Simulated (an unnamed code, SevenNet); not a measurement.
Elastic constant C11 (GPa) of 26 elemental metals, computed with the machine-learned potential SevenNet-0 (trained on PBE and PBE+U data) and with r²SCAN in the unnamed code (PAW). The set holds measured phases with no doubt noted on the run or the magnetic state but for the caveats below. 3 more of the class have both values but aren't in it, for one of these reasons: built or high-temperature cells, doubts on the run or the magnetic state, unlike cells, values of zero, layered or molecular crystals. Solids without a value at one level (not run, failed, or a magnetic order lost), or held back for tests, aren't counted.

All rows, in order of the shift (worked out from unrounded values):

```csv
solid,SevenNet-0,r²SCAN,shift (%)
bcc Li,20.5,14.7,-28
fcc Sr,17.8,14.7,-17.4
fcc Ca,21.9,22.9,+4.5
fcc Pd,193,213,+10.0
bcc Na,7.83,8.89,+13.6
fcc Cu,175,202,+15.3
fcc Pt,282,329,+16.8
fcc Ag,104,124,+19.2
fcc Au,143,172,+19.9
fcc Al,107,132,+23
fcc Pb,38.0,50.5,+33
double-hcp La,31.1,42.7,+37
hcp Mg,50.1,72.2,+44
fcc Rh,300,447,+49
hcp Tc,342,514,+50
hcp Sc,64.9,99.6,+54
hcp Re,412,643,+56
hcp Zr,97.0,153,+58
bcc K,2.37,3.88,+64
hcp Zn,135,222,+64
hcp Ti,112,188,+67
hcp Os,463,784,+69
fcc Ir,370,633,+71
hcp Y,43.1,76.9,+78
hcp Be,166,338,+104
hcp Cd,62.6,128,+105
```

The shift from SevenNet-0 to r²SCAN has a median of +47 %, and eight in ten lie between +7.2 % and +75 %; r²SCAN is the larger in 24 of 26. Each level is at its own cell, so the shift holds the change of volume too.

The unnamed code's runs of these crystals have no spin polarisation. A magnetic state wasn't tried for fcc Pd, hcp Sc, fcc Pt, hcp Ti, hcp Y, fcc Rh with meta-GGA or hybrid levels, which favour moments.

Spin–orbit coupling is left out, also for the solids with elements from indium on (fcc Pt, hcp Os, double-hcp La, fcc Ir, hcp Re, fcc Pb, fcc Au); its size isn't shown.

Each level is taken at its own relaxed cell. The unnamed code's density-functional and Hartree–Fock values are scalar-relativistic unless marked +SOC, with PAW data made under PBE.

The unnamed code is a quantum-chemistry and plane-wave program.
